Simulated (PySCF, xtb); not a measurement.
Bonds broken one at a time in the series ethynyl-X. Isolated molecules, 0 K electronic values unless said otherwise. One relaxed conformer stands for each flexible species; it need not be the lowest. Strings in code marks are SMILES.

Quantity: homolytic bond dissociation enthalpy at 298 K (no spin–orbit term), in kJ/mol. Enthalpy corrections at 298 K come from GFN2-xTB frequencies (xtb).

Level 1: B3LYP/6-311+G** // PBE-D3(BJ)/def2-TZVP (PySCF)
Level 2: B3LYP/6-31G* // PBE-D3(BJ)/def2-TZVP (PySCF)
Level 3: M06-2X/6-31G* // PBE-D3(BJ)/def2-TZVP (PySCF)
Level 4: PBE/6-31G* // PBE-D3(BJ)/def2-TZVP (PySCF)

```json
[
 {"species": "C–O bond of `C#COC`, giving `C[O]` and `[C]#C`", "level 2": "466.7", "level 3": "488.5", "level 4": "486.7"},
 {"species": "C–C bond of `C#CCC`, giving `C#C[CH2]` and `[CH3]`", "level 2": "306.5", "level 3": "348.6", "level 4": "323.5"},
 {"species": "C–N bond of `C#CN`, giving `[C]#C` and `[NH2]`", "level 2": "510.5", "level 3": "528.5", "level 4": "534.9"}
]
```

### Question
What does level 1 give for each?

### Answer

- C–O bond of `C#COC`, giving `C[O]` and `[C]#C`: 454.6
- C–C bond of `C#CCC`, giving `C#C[CH2]` and `[CH3]`: 292.3
- C–N bond of `C#CN`, giving `[C]#C` and `[NH2]`: 507.5
